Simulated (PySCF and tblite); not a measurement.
pyrrolidine, C₄H₉N, numbered as in [CH2:1]1[CH2:2][CH2:3][NH:4][CH2:5]1.

Free energies: PBE0-D3(BJ)/def2-TZVP (IEF-PCM, chloroform) on PBE0-D3(BJ)/def2-SVP structures plus GFN2-xTB thermal terms, symmetry and mirror images included. Conformers within 3 kcal/mol (GFN2-xTB free energy) were kept, 8 at most. GIAO shieldings: PBE0/pcSseg-1 (IEF-PCM, chloroform). Shifts are against TMS (¹H), TMS (¹³C), NH3 (¹⁵N) at the same level. (PySCF 2.14, tblite 0.8.)

The 5-ring runs over atoms 1–2–3–4–5.

| conformer | shape | symmetry | E(GFN2) kcal/mol | E(DFT) kcal/mol |
| --- | --- | --- | --- | --- |
| 1 | 5-ring envelope (ring torsions -26, 44, -44, 26, 0°) | Cs | 1.32 | 0.38 |
| 2 | 5-ring envelope (ring torsions 23, -37, 37, -22, 0°) | Cs | 0.00 | 0.00 |

How much do the weights at 298.15 K and the averaged shift of C1/C2 depend on how the conformers are weighted?


```json
{"weighting": "DFT energy with thermal terms, symmetry and mirror images (full scheme)", "1 (%)": "63", "2 (%)": "37", "δ (ppm)": "26.0", "rms dipole (D)": "1.30"}
{"weighting": "DFT energy with symmetry and mirror images", "1 (%)": "35", "2 (%)": "65", "δ (ppm)": "26.6", "rms dipole (D)": "1.43"}
{"weighting": "bare DFT energy", "1 (%)": "35", "2 (%)": "65", "δ (ppm)": "26.6", "rms dipole (D)": "1.43"}
{"weighting": "GFN2-xTB energy with symmetry and mirror images", "1 (%)": "10", "2 (%)": "90", "δ (ppm)": "27.1", "rms dipole (D)": "1.53"}
{"weighting": "GFN2-xTB free energy", "1 (%)": "25", "2 (%)": "75", "δ (ppm)": "26.8", "rms dipole (D)": "1.47"}
{"weighting": "leading conformer alone", "1 (%)": "100", "2 (%)": "0", "δ (ppm)": "25.2", "rms dipole (D)": "1.11"}
{"weighting": "equal weights", "1 (%)": "50", "2 (%)": "50", "δ (ppm)": "26.3", "rms dipole (D)": "1.36"}
```

The largest departure from the full scheme, 1.1 ppm, comes with: GFN2-xTB energy with symmetry and mirror images.


¹⁵N shifts are against a computed isolated NH3 molecule, about 20 ppm from the liquid.

Time and hardware: the calculation behind this (14 atoms in its input) took 81 s on one thread of Arm Neoverse V2. The host was shared with other jobs.
